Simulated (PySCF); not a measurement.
**Complexes of cyanide**

Gas-phase complexes of cyanide (charge -1), each in one structure from a short search with a few starts, optimised by PBE0-D3(BJ)/def2-SVPD or PBE0-D3(BJ)/def2-TZVPD; other ways of binding may lie lower. Energies in kcal/mol, CCSD(T) at its estimated basis limit, counterpoise-corrected (PySCF): interaction is complex less parts frozen as they stand in it. Contacts are written partner···cyanide; electrostatic, Pauli and orbital are terms of the uncorrected MP2 energy, whose rest is dispersion or correlation. The CCSD(T) estimate is Hartree-Fock/aug-cc-pVQZ, plus the MP2 correlation part extrapolated as X⁻³ from aug-cc-pVTZ and aug-cc-pVQZ, plus CCSD(T) less MP2 in aug-cc-pVDZ; noble-gas cores are frozen. It isn't the exact limit.

4 other partners are left out, for which the search missed the form known or expected to bind best.

Frequency runs check only 4 of the 7 structures; an imaginary mode is left, so that the point isn't a minimum, in the complex with methane (18i cm⁻¹).

(1) Order these partners of cyanide by interaction energy, strongest first: fluoromethane, sulfur dioxide, methanol, water, fluoroform, ammonia, methane.

## Answers

(1) sulfur dioxide (-27.8), methanol (-18.4), water (-16.5), fluoroform (-15.6), fluoromethane (-9.5), ammonia (-8.9), methane (-2.9).
| partner | contact | distance (Å) | interaction | electrostatic | Pauli | orbital |
| --- | --- | --- | --- | --- | --- | --- |
| sulfur dioxide | S···C | 1.97 | -27.8 | -143.3 | 245.8 | -131.1 |
| methanol | H···N | 1.70 | -18.4 | -25.8 | 24.6 | -13.9 |
| water | H···N | 1.75 | -16.5 | -24.1 | 21.2 | -11.1 |
| fluoroform | H···C | 2.03 | -15.6 | -24.6 | 20.8 | -9.6 |
| fluoromethane | C···N | 2.90 | -9.5 | -11.0 | 6.2 | -3.4 |
| ammonia | H···N | 2.01 | -8.9 | -12.2 | 11.5 | -6.1 |
| methane | H···N | 2.34 | -2.9 | -2.8 | 4.9 | -3.4 |

Cost: 11 timed runs behind this (inputs of 5 to 8 atoms) took 26 s to 20 min of wall time each (median 2.7 min), on one thread of various AMD EPYC, Arm Neoverse and Intel Xeon processors. The hosts were shared with other jobs.
